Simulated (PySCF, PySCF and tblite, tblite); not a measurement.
# C4H9NO: a path driven as pyramidal inversion, and NMR exchange, part 3 of 3

PySCF and tblite. Atoms count from 0. The steps go on from the part before.

## (13) Second level: PBE0/6-31++G** + D3(BJ)

What the job is given:

```
{"job": {"smiles": "CN1CCOC1", "charge": 0, "mult": 1, "motion": "inversion", "what": "nitrogen in a ring", "atoms": [1], "drives": [{"terms": [["t", [5, 0, 2, 1], 0.3333333333333333], ["t", [0, 2, 5, 1], 0.3333333333333333], ["t", [2, 5, 0, 1], 0.3333333333333333]], "neg": true, "n": 8}], "study": "path", "level": {"kind": "nmr", "xc": "PBE0", "basis": "6-31++G**", "wide": true}, "fields": [270, 800, 900], "first": 4, "seed": 970, "refine": {"xc": "PBE0", "basis": "def2-SVP"}, "kind": "pathvar"}, "charge": 0, "multiplicity": 1}
C      1.693754     0.209130     0.209122
N      0.553396     0.015832    -0.672739
C     -0.539302     0.942399    -0.407508
C     -1.458644     0.194569     0.593947
O     -0.962968    -1.130031     0.630005
C     -0.089610    -1.261258    -0.479452
H      1.444432     0.082957     1.269976
H      2.089240     1.210919     0.050541
H      2.462036    -0.513436    -0.061215
H     -0.170727     1.889031    -0.018040
H     -1.069817     1.124547    -1.345492
H     -2.503238     0.201980     0.261136
H     -1.404418     0.606450     1.605470
H      0.618086    -2.063387    -0.270678
H     -0.666634    -1.501711    -1.386984
```

Standard output:

```text
stationary points (kcal/mol above the start)
  n  kind          group   xTB      DFT    lowest mode
  0  minimum      C1       0.00     0.00      95.2
  1  saddle       C1       6.90     6.08    -283.9
  2  minimum      C1      -0.00     0.00      95.4

GFN2-xTB energies: T/K, barrier G, reaction G (kcal/mol), k forward, k back (1/s)
 150.00     5.35    -0.00   9.87e+04   9.84e+04
 200.00     5.33    -0.00   1.26e+07   1.26e+07
 250.00     5.31    -0.00   2.37e+08   2.36e+08
 298.15     5.31    -0.00   1.58e+09   1.58e+09
 350.00     5.33    -0.00   6.81e+09   6.79e+09
 400.00     5.37    -0.00   1.94e+10   1.93e+10
 500.00     5.49    -0.00   8.29e+10   8.27e+10

PBE0-D3(BJ)/def2-SVP energies: T/K, barrier G, reaction G (kcal/mol), k forward, k back (1/s)
 150.00     2.43    -0.00   1.83e+09   1.83e+09
 200.00     2.40    -0.00   2.01e+10      2e+10
 250.00     2.38    -0.00   8.62e+10    8.6e+10
 298.15     2.38    -0.00   2.22e+11   2.22e+11
 350.00     2.40    -0.00   4.59e+11   4.58e+11
 400.00     2.44    -0.00   7.72e+11    7.7e+11
 500.00     2.56    -0.00   1.58e+12   1.58e+12

PBE0/pcSseg-1 + D3(BJ) energies: T/K, barrier G, reaction G (kcal/mol), k forward, k back (1/s)
 150.00     3.75    -0.00   2.16e+07   2.16e+07
 200.00     3.72    -0.00   7.19e+08   7.18e+08
 250.00     3.71    -0.00   6.01e+09      6e+09
 298.15     3.71    -0.00   2.38e+10   2.37e+10
 350.00     3.73    -0.00   6.86e+10   6.84e+10
 400.00     3.76    -0.00   1.46e+11   1.46e+11
 500.00     3.88    -0.00   4.18e+11   4.16e+11

PBE0/6-31++G** + D3(BJ) energies: T/K, barrier G, reaction G (kcal/mol), k forward, k back (1/s)
 150.00     4.53    -0.00   1.56e+06   1.55e+06
 200.00     4.50    -0.00      1e+08   9.99e+07
 250.00     4.49    -0.00   1.24e+09   1.24e+09
 298.15     4.49    -0.00   6.34e+09   6.33e+09
 350.00     4.51    -0.00   2.22e+10   2.22e+10
 400.00     4.55    -0.00   5.45e+10   5.44e+10
 500.00     4.67    -0.00    1.9e+11   1.89e+11
```

Wall time 3.2 min (1 thread of Arm Neoverse V1, shared host); peak memory 0.75 GiB. This counts the runs that the step sums up.

Barriers by level (kcal/mol; entropies in cal/(mol K)). Zero-point and thermal terms come from xTB in every row. ΔG‡ leaves symmetry out; the rate counts equivalent paths (a factor of 2); effective ΔG‡, where given, is the barrier that would give that rate by Eyring's equation alone:

| level | ΔE‡ | with zero-point | ΔH‡ | ΔS‡ | ΔG‡ (298 K) | ΔE of reaction | k at 298 K (1/s) | effective ΔG‡ |
| --- | --- | --- | --- | --- | --- | --- | --- | --- |
| GFN2-xTB | 6.90 | 5.49 | 5.48 | 0.6 | 5.31 | 0.00 | 1.6e+09 | 4.90 |
| PBE0-D3(BJ)/def2-SVP | 3.97 | 2.56 | 2.56 | 0.6 | 2.38 | 0.00 | 2.2e+11 | 1.97 |
| PBE0/pcSseg-1 + D3(BJ) | 5.29 | 3.88 | 3.88 | 0.6 | 3.71 | 0.00 | 2.4e+10 | 3.30 |
| PBE0/6-31++G** + D3(BJ) | 6.08 | 4.67 | 4.66 | 0.6 | 4.49 | 0.00 | 6.3e+09 | 4.08 |

## (14) Shieldings, start: HSE06/pcSseg-1

What the job is given:

```
{"job": {"kind": "nmr", "xc": "HSE06", "basis": "pcSseg-1", "pop": false}, "charge": 0, "multiplicity": 1}
C      1.662335     0.208952     0.244000
N      0.557289     0.013889    -0.675865
C     -0.553879     0.923850    -0.442445
C     -1.420018     0.198198     0.615207
O     -0.985659    -1.143244     0.570849
C     -0.089844    -1.257903    -0.522516
H      1.387423     0.096525     1.312718
H      2.087437     1.213291     0.101170
H      2.458313    -0.517033     0.021524
H     -0.202002     1.914046    -0.122026
H     -1.120441     1.055564    -1.378910
H     -2.497436     0.276130     0.382834
H     -1.265944     0.593176     1.634186
H      0.626980    -2.065364    -0.314356
H     -0.648969    -1.502089    -1.448282
```

Standard output:

```text
coarse grid: 12072 points
cycle   1  E = -287.3327271924  dE =  7.395e-01  |g| = 5.751e-01  |ddm| = 3.276e+00
cycle   2  E = -287.2630137489  dE =  6.971e-02  |g| = 8.519e-01  |ddm| = 1.162e+00
cycle   3  E = -287.3951385453  dE = -1.321e-01  |g| = 8.839e-02  |ddm| = 7.710e-01
cycle   4  E = -287.3963931118  dE = -1.255e-03  |g| = 3.662e-02  |ddm| = 9.638e-02
cycle   5  E = -287.3966875904  dE = -2.945e-04  |g| = 1.042e-02  |ddm| = 3.919e-02
cycle   6  E = -287.3967074310  dE = -1.984e-05  |g| = 3.056e-03  |ddm| = 9.754e-03
cycle   7  E = -287.3967092987  dE = -1.868e-06  |g| = 3.850e-04  |ddm| = 2.150e-03
final grid: 115384 points
cycle   8  E = -287.4445946047  dE = -3.780e-05  |g| = 7.275e-03  |ddm| = 2.666e-02
cycle   9  E = -287.4445840535  dE =  1.055e-05  |g| = 1.013e-02  |ddm| = 1.400e-02
cycle  10  E = -287.4446070706  dE = -2.302e-05  |g| = 1.160e-03  |ddm| = 8.173e-03
cycle  11  E = -287.4446073291  dE = -2.586e-07  |g| = 1.802e-04  |ddm| = 9.816e-04
cycle  12  E = -287.4446073348  dE = -5.691e-09  |g| = 3.594e-05  |ddm| = 1.572e-04
cycle  13  E = -287.4446073350  dE = -2.162e-10  |g| = 1.396e-05  |ddm| = 3.813e-05
converged SCF energy = -287.4446073350

GIAO shielding tensors (ppm)
atom      isotropic    diamagn.    paramagn.     s11        s22        s33       span
  0 C      140.826     247.079    -106.253    106.872    130.989    184.616     77.745
  1 N      201.812     322.518    -120.706    160.651    196.797    247.988     87.337
  2 C      128.404     249.109    -120.705     95.531    120.196    169.486     73.955
  3 C      121.193     245.699    -124.506     86.635    102.592    174.351     87.716
  4 O      277.296     398.233    -120.937    172.918    298.335    360.634    187.716
  5 C       93.839     245.459    -151.620     53.326    103.421    124.770     71.444
  6 H       28.845      30.422      -1.578     23.968     27.015     35.551     11.583
  7 H       29.117      29.628      -0.511     24.742     26.799     35.810     11.068
  8 H       28.989      29.354      -0.365     24.677     26.200     36.089     11.412
  9 H       28.743      31.062      -2.318     25.174     27.025     34.030      8.857
 10 H       28.427      30.439      -2.012     22.925     26.625     35.730     12.805
 11 H       27.889      28.835      -0.946     23.502     25.989     34.175     10.673
 12 H       27.556      29.742      -2.186     23.957     25.222     33.489      9.532
 13 H       27.040      29.876      -2.836     22.906     25.948     32.267      9.361
 14 H       27.218      29.678      -2.461     21.388     26.052     34.213     12.824
```

Wall time 26 s (1 thread of Arm Neoverse V1, shared host); peak memory 0.75 GiB.

This run: HOMO -6.28 eV, LUMO 0.92 eV; dipole 1.33 D.

## (15) Single-point energy, saddle of leg 1: HSE06/pcSseg-1

What the job is given:

```
{"job": {"kind": "sp", "xc": "HSE06", "basis": "pcSseg-1", "pop": false}, "charge": 0, "multiplicity": 1}
C      1.857708     0.260794    -0.275951
N      0.478087    -0.010151    -0.079526
C     -0.484439     0.972715     0.312036
C     -1.768300     0.140562     0.275184
O     -1.341421    -1.179552     0.505862
C     -0.123571    -1.308370    -0.166208
H      2.242522     0.952374     0.497936
H      2.102466     0.708941    -1.263718
H      2.441144    -0.671114    -0.190881
H     -0.282415     1.385195     1.324555
H     -0.548581     1.833536    -0.383172
H     -2.253910     0.228671    -0.717996
H     -2.501485     0.415968     1.046342
H      0.481260    -2.088598     0.335082
H     -0.299066    -1.640973    -1.219545
```

Standard output:

```text
coarse grid: 12072 points
cycle   1  E = -287.3287783191  dE =  8.068e-01  |g| = 5.569e-01  |ddm| = 3.321e+00
cycle   2  E = -287.2629647180  dE =  6.581e-02  |g| = 8.239e-01  |ddm| = 1.162e+00
cycle   3  E = -287.3883375441  dE = -1.254e-01  |g| = 7.153e-02  |ddm| = 7.596e-01
cycle   4  E = -287.3890716982  dE = -7.342e-04  |g| = 3.448e-02  |ddm| = 7.738e-02
cycle   5  E = -287.3893422757  dE = -2.706e-04  |g| = 8.522e-03  |ddm| = 3.794e-02
cycle   6  E = -287.3893547913  dE = -1.252e-05  |g| = 3.204e-03  |ddm| = 9.668e-03
cycle   7  E = -287.3893567766  dE = -1.985e-06  |g| = 2.667e-04  |ddm| = 2.210e-03
final grid: 115384 points
cycle   8  E = -287.4365641537  dE = -3.475e-05  |g| = 6.672e-03  |ddm| = 2.602e-02
cycle   9  E = -287.4365544089  dE =  9.745e-06  |g| = 9.509e-03  |ddm| = 1.436e-02
cycle  10  E = -287.4365743869  dE = -1.998e-05  |g| = 1.060e-03  |ddm| = 8.463e-03
cycle  11  E = -287.4365746320  dE = -2.451e-07  |g| = 1.176e-04  |ddm| = 8.747e-04
cycle  12  E = -287.4365746226  dE =  9.422e-09  |g| = 4.409e-05  |ddm| = 1.143e-04
cycle  13  E = -287.4365746229  dE = -3.354e-10  |g| = 1.713e-05  |ddm| = 4.426e-05
converged SCF energy = -287.4365746229
```

It took 16 s on 1 thread of Arm Neoverse V1, shared host; peak memory 0.59 GiB.

This run: HOMO -5.19 eV, LUMO 1.00 eV; dipole 1.47 D.

## (16) Second level: HSE06/pcSseg-1 + D3(BJ)

What the job is given:

```
{"job": {"smiles": "CN1CCOC1", "charge": 0, "mult": 1, "motion": "inversion", "what": "nitrogen in a ring", "atoms": [1], "drives": [{"terms": [["t", [5, 0, 2, 1], 0.3333333333333333], ["t", [0, 2, 5, 1], 0.3333333333333333], ["t", [2, 5, 0, 1], 0.3333333333333333]], "neg": true, "n": 8}], "study": "path", "level": {"kind": "nmr", "xc": "HSE06", "basis": "pcSseg-1", "wide": true}, "fields": [270, 800, 900], "first": 4, "seed": 970, "refine": {"xc": "PBE0", "basis": "def2-SVP"}, "kind": "pathvar"}, "charge": 0, "multiplicity": 1}
C      1.693754     0.209130     0.209122
N      0.553396     0.015832    -0.672739
C     -0.539302     0.942399    -0.407508
C     -1.458644     0.194569     0.593947
O     -0.962968    -1.130031     0.630005
C     -0.089610    -1.261258    -0.479452
H      1.444432     0.082957     1.269976
H      2.089240     1.210919     0.050541
H      2.462036    -0.513436    -0.061215
H     -0.170727     1.889031    -0.018040
H     -1.069817     1.124547    -1.345492
H     -2.503238     0.201980     0.261136
H     -1.404418     0.606450     1.605470
H      0.618086    -2.063387    -0.270678
H     -0.666634    -1.501711    -1.386984
```

Standard output:

```text
stationary points (kcal/mol above the start)
  n  kind          group   xTB      DFT    lowest mode
  0  minimum      C1       0.00     0.00      95.2
  1  saddle       C1       6.90     5.23    -283.9
  2  minimum      C1      -0.00     0.00      95.4

GFN2-xTB energies: T/K, barrier G, reaction G (kcal/mol), k forward, k back (1/s)
 150.00     5.35    -0.00   9.87e+04   9.84e+04
 200.00     5.33    -0.00   1.26e+07   1.26e+07
 250.00     5.31    -0.00   2.37e+08   2.36e+08
 298.15     5.31    -0.00   1.58e+09   1.58e+09
 350.00     5.33    -0.00   6.81e+09   6.79e+09
 400.00     5.37    -0.00   1.94e+10   1.93e+10
 500.00     5.49    -0.00   8.29e+10   8.27e+10

PBE0-D3(BJ)/def2-SVP energies: T/K, barrier G, reaction G (kcal/mol), k forward, k back (1/s)
 150.00     2.43    -0.00   1.83e+09   1.83e+09
 200.00     2.40    -0.00   2.01e+10      2e+10
 250.00     2.38    -0.00   8.62e+10    8.6e+10
 298.15     2.38    -0.00   2.22e+11   2.22e+11
 350.00     2.40    -0.00   4.59e+11   4.58e+11
 400.00     2.44    -0.00   7.72e+11    7.7e+11
 500.00     2.56    -0.00   1.58e+12   1.58e+12

PBE0/pcSseg-1 + D3(BJ) energies: T/K, barrier G, reaction G (kcal/mol), k forward, k back (1/s)
 150.00     3.75    -0.00   2.16e+07   2.16e+07
 200.00     3.72    -0.00   7.19e+08   7.18e+08
 250.00     3.71    -0.00   6.01e+09      6e+09
 298.15     3.71    -0.00   2.38e+10   2.37e+10
 350.00     3.73    -0.00   6.86e+10   6.84e+10
 400.00     3.76    -0.00   1.46e+11   1.46e+11
 500.00     3.88    -0.00   4.18e+11   4.16e+11

HSE06/pcSseg-1 + D3(BJ) energies: T/K, barrier G, reaction G (kcal/mol), k forward, k back (1/s)
 150.00     3.68    -0.00   2.69e+07   2.68e+07
 200.00     3.65    -0.00   8.48e+08   8.46e+08
 250.00     3.64    -0.00   6.85e+09   6.84e+09
 298.15     3.64    -0.00   2.66e+10   2.65e+10
 350.00     3.66    -0.00   7.53e+10   7.51e+10
 400.00     3.70    -0.00   1.59e+11   1.58e+11
 500.00     3.82    -0.00   4.46e+11   4.45e+11
```

Run time: 3.9 min. Hardware: 1 thread of Arm Neoverse V1, shared host; peak memory 0.75 GiB. This counts the runs that the step sums up.

Barriers by level (kcal/mol; entropies in cal/(mol K)). Zero-point and thermal terms come from xTB in every row. ΔG‡ leaves symmetry out; the rate counts equivalent paths (a factor of 2); effective ΔG‡, where given, is the barrier that would give that rate by Eyring's equation alone:

| level | ΔE‡ | with zero-point | ΔH‡ | ΔS‡ | ΔG‡ (298 K) | ΔE of reaction | k at 298 K (1/s) | effective ΔG‡ |
| --- | --- | --- | --- | --- | --- | --- | --- | --- |
| GFN2-xTB | 6.90 | 5.49 | 5.48 | 0.6 | 5.31 | 0.00 | 1.6e+09 | 4.90 |
| PBE0-D3(BJ)/def2-SVP | 3.97 | 2.56 | 2.56 | 0.6 | 2.38 | 0.00 | 2.2e+11 | 1.97 |
| PBE0/pcSseg-1 + D3(BJ) | 5.29 | 3.88 | 3.88 | 0.6 | 3.71 | 0.00 | 2.4e+10 | 3.30 |
| HSE06/pcSseg-1 + D3(BJ) | 5.23 | 3.82 | 3.81 | 0.6 | 3.64 | 0.00 | 2.7e+10 | 3.23 |

## (17) Outcome

The summary covers parts 1 to 3.

```
                               quantity                              value
       barrier (PBE0/pcSseg-1 + D3(BJ))   ΔE‡ 5.3, ΔG‡(298 K) 3.7 kcal/mol
                     barrier (GFN2-xTB)                   ΔE‡ 6.9 kcal/mol
                          rate at 298 K                        2.4e+10 s⁻¹
                        end of the path  the start, renumbered or mirrored
                  coalescence of 1H H11                    85 K at 900 MHz
stages that failed or stayed incomplete                                  1
```

In words: DFT puts the top 5.3 kcal/mol above the start (xTB: 6.9); the rate from the DFT barrier is 2.4e+10 s⁻¹ at 298 K. An error of 1.4 kcal/mol changes that rate tenfold. The 1H lines of H11 and its partners, 294 Hz apart at 900 MHz, merge at 85 K, so by this path alone the exchange at 298 K is fast for them; other paths were not followed. It was not proven that each saddle links the two ends. PBE0/6-31++G** + D3(BJ) moves the barrier from 5.3 to 6.1 kcal/mol.
